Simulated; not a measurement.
in.yaml

```yaml
crystal:
  periodic: [false, false, false]
  atoms:
    - {symbol: Mo, position_ang: [0.000000, 0.000000, 0.000000]}
    - {symbol: Ge, position_ang: [0.000000, 0.000000, 2.316000]}
basis:
  gaussian: {orbitals: def2-SVP, point_charges: [{charge: -0.50, position_ang: [3.378, -0.767, 0.666]}]}
magnetization: {spin_polarized: false, initial_magnetization: 2}
correlation: {method: ccsd_t, electrons: outside_noble_gas}
accuracy: high
```

```sh
$ dft run in.yaml --threads 1 --pin off --events-out ev --progress --plain --max-ram 2393MiB
```

Log:

```
1142 factors; integrals over basis functions are off by at most 4.6e-9 eV
mean field evaluation 1: about -58298.4786 eV, gradient 1.1e1 eV
mean field evaluation 2: about -58298.6581 eV, gradient 1.1e1 eV
mean field evaluation 4: about -58299.3726 eV, gradient 5.2e0 eV
mean field evaluation 8: about -58299.5400 eV, gradient 8.6e-1 eV
mean field evaluation 16: about -58299.5994 eV, gradient 2.9e-1 eV
mean field evaluation 32: about -58299.7074 eV, gradient 8.9e-6 eV
mean field evaluation 64: about -58298.3035 eV, gradient 7.9e-1 eV
mean field evaluation 96: about -58299.6421 eV, gradient 3.4e-1 eV
mean field evaluation 128: about -58299.4776 eV, gradient 1.4e0 eV
mean field evaluation 160: about -58299.5274 eV, gradient 2.5e-1 eV
...
mean field -58299.70741820 eV, -2142.4747306579 hartree, gradient 7.7e-8 eV, S^2 2.000000; 29 other end points of the search recorded, 0 dependent functions left out
...
determinant -58299.70741820 eV, -2142.4747306579 hartree, with singles and doubles -58306.68032676 eV, -2142.7309803211 hartree
determinant -58299.12020976 eV, -2142.4531511458 hartree, with singles and doubles -58305.61140026 eV, -2142.6916979966 hartree
determinant -58299.11264094 eV, -2142.4528729967 hartree, with singles and doubles -58305.57335892 eV, -2142.6903000033 hartree
determinant -58299.08613141 eV, -2142.4518987896 hartree, with singles and doubles -58305.74190644 eV, -2142.6964940103 hartree
determinant -58298.89400357 eV, -2142.4448382217 hartree, with singles and doubles -58305.32906490 eV, -2142.6813223636 hartree
determinant -58298.59384137 eV, -2142.4338074642 hartree, with singles and doubles -58304.88669697 eV, -2142.6650656422 hartree
determinant -58298.55996777 eV, -2142.4325626324 hartree, with singles and doubles -58304.52249304 eV, -2142.6516813944 hartree
determinant -58298.54615547 eV, -2142.4320550398 hartree, with singles and doubles -58304.50451352 eV, -2142.6510206591 hartree
determinant -58298.27056109 eV, -2142.4219271329 hartree, with singles and doubles -58304.20225049 eV, -2142.6399126979 hartree
determinant -58298.13279960 eV, -2142.4168644915 hartree, with singles and doubles -58305.01849937 eV, -2142.6699092910 hartree
determinant -58297.84068052 eV, -2142.4061293134 hartree, with singles and doubles -58303.75616024 eV, -2142.6235191833 hartree
determinant -58297.69874553 eV, -2142.4009132987 hartree, with singles and doubles -58303.87441656 eV, -2142.6278650232 hartree
determinant -58297.69030484 eV, -2142.4006031093 hartree, with singles and doubles -58303.68912142 eV, -2142.6210555523 hartree
determinant -58297.66656882 eV, -2142.3997308266 hartree, with singles and doubles -58303.53338081 eV, -2142.6153321906 hartree
determinant -58297.64096107 eV, -2142.3987897589 hartree, with singles and doubles -58303.21864083 eV, -2142.6037657096 hartree
unrestricted determinant -58302.79309442 eV, -2142.5881271676 hartree, S^2 4.6015
18 core orbitals not correlated: weight in the atoms' cores, before any rotation towards them, 0.999 or more for the frozen orbitals, at most 0.000 for the correlated occupied ones
reference -58299.70741820 eV, -2142.4747306579 hartree; 6, 4 occupied and 39, 41 virtual orbitals, 1142 factors
second order -6.38365964 eV of doubles, -0.04293380 eV of singles
...
cycle  95  -7.11783240 eV  change  -9.3e-10 eV  update   1.2e-9
cycle  96  -7.11783241 eV  change   -1.0e-9 eV  update  9.5e-10
cycle  97  -7.11783241 eV  change   8.7e-11 eV  update  7.7e-10
cycle  98  -7.11783241 eV  change  -8.7e-10 eV  update  6.2e-10
cycle  99  -7.11783241 eV  change   2.6e-10 eV  update  5.0e-10
cycle 100  -7.11783241 eV  change  -4.0e-10 eV  update  4.3e-10
cycle 101  -7.11783241 eV  change  -2.2e-10 eV  update  3.6e-10
cycle 102  -7.11783241 eV  change  -7.5e-11 eV  update  3.1e-10
cycle 103  -7.11783241 eV  change  -2.9e-10 eV  update  2.8e-10
cycle 104  -7.11783241 eV  change  -1.1e-11 eV  update  2.4e-10
perturbative correction -0.54748951 eV, -0.0201198684 hartree
WARN: the results are in doubt because among natural orbitals full CI differs from the method by -0.092 eV
Total energy: -58307.37274012 eV, -2142.7564260426 hartree
In doubt: among natural orbitals full CI differs from the method by -0.092 eV
```

The T1 diagnostic is 0.239, too large for the energy to be relied on.

Ran on 1 thread of Intel Xeon 6975P-C, shared host: 71 s wall, 0.25 GiB peak host memory.
